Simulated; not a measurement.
A made-up structure of C$_{2}$H$_{2}$OS, closed shell:

O1  (-0.553, -2.194, 0.166)
C2  (-0.051, -1.158, 0.093)
C3  (0.503, 0.030, -0.005)
S4  (-0.423, 1.264, -0.840)
H5  (-0.423, 1.211, -2.199)
H6  (-0.984, 1.868, 0.227)
(Å)

It is relaxed with PBE-D4/def2-SVP and then PBE0-D4/def2-TZVP. Atoms count as bonded within 1.22 times the sum of their covalent radii (H–H: 0.88 Å). The end point is not checked to be a true minimum.

(1) Does its bonding change? (A judgement: the text doesn't fix the answer.)

Answers

(1) Computed: No: no bond forms or breaks.

Where it ends: The first stage lowers the energy by 2.30 eV in 11 steps. It ends as C₂H₂OS ([O][C][C][SH2]):
| atom | x (Å) | y (Å) | z (Å) |
| --- | --- | --- | --- |
| O1 | -0.4999 | -2.2611 | 0.2576 |
| C2 | -0.1128 | -1.1804 | 0.0456 |
| C3 | 0.4546 | -0.0451 | -0.1289 |
| S4 | 0.0209 | 1.4149 | -0.7006 |
| H5 | -0.6305 | 1.2772 | -1.9054 |
| H6 | -1.1639 | 1.8158 | -0.1257 |

Labels in which every atom is bracketed show which atoms are joined, not bond orders.

For scale, one of the runs: PBE0-D4/def2-TZVP relaxation, 142 basis functions, launched by `dft run in.yaml --threads 2 --pin off --events-out ev --progress --plain --max-ram 4352MiB`. Hardware: 2 CPU threads of an Intel Xeon 6975P-C, shared host. Wall time about 14 s.
